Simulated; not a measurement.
A nudged elastic band was laid between two geometries of CH₄BF (7 atoms, charge 0, multiplicity 1).

All numbers below come from an electronic-structure code, RKS r2SCAN-D4/6-31G*.

```
movable images  : 5
climbing image  : yes
spring          : 5.0 eV/Å²
optimiser       : quadratic models (default)
start path      : through a guess of the saddle point
force threshold : 0.05 eV/Å
iteration limit : 60
end points      : relaxed
```

Initial state:

```xyz
7
Properties=species:S:1:pos:R:3
B 0.456 0.012 0.040
C 0.796 -0.014 1.562
H -0.068 -0.207 2.206
H 1.570 -0.769 1.766
H 1.249 0.945 1.857
H 1.283 0.174 -0.821
F -0.800 -0.142 -0.379
```

Final state:

```xyz
7
Properties=species:S:1:pos:R:3
B -0.565 0.187 -1.370
C 1.262 -0.138 1.589
H 0.377 -0.746 1.793
H 2.015 -0.319 2.361
H 0.985 0.920 1.590
H 1.673 -0.407 0.611
F -1.261 0.503 -0.345
```

Problem. Which bonds break or form, and what moves?

Solution. Bonds broken: B1–C2, B1–H6. Bonds formed: C2–H6. CH4BF becomes BF + CH4.

Problem. What energy profile does the band end with?

Solution. The forces met the threshold. The highest image is number 3 of 0 to 6, 433.3 kJ/mol above the first end and 193.2 kJ/mol above the last; the last end lies 240.2 kJ/mol above the first. Neighbouring images differ by up to 3.5 eV, so the band resolves the path poorly. A vibrational analysis at the climbing image gives one clearly imaginary mode, 1468i cm⁻¹: a first-order saddle point. The orbitals stay closed-shell, which can raise the energy where a bond breaks towards radicals; this wasn't checked here.

```csv
image,path coordinate (Å),energy (kJ/mol),B1–C2 (Å),B1–H6 (Å),C2–H6 (Å)
0,0.00,0.0,1.56,1.20,2.44
1,0.68,1.0,1.56,1.20,2.45
2,1.36,99.9,1.59,1.15,2.05
3,2.03,433.3,2.07,1.22,1.58
4,2.64,288.7,2.50,1.70,1.15
5,3.24,244.8,3.07,2.36,1.10
6,3.84,240.2,3.49,3.05,1.09
```

Problem. What is the geometry of the highest image?

Solution. 
```xyz
7
Properties=species:S:1:pos:R:3
B 0.241 -0.053 -0.459
C 0.955 -0.035 1.483
H 0.132 -0.600 1.935
H 1.922 -0.408 1.834
H 0.860 1.041 1.667
H 1.306 -0.423 -0.006
F -0.930 0.478 -0.223
```

The run took 2.8 min on 1 thread of Arm Neoverse V2 (shared host), peak memory 0.1 GiB.
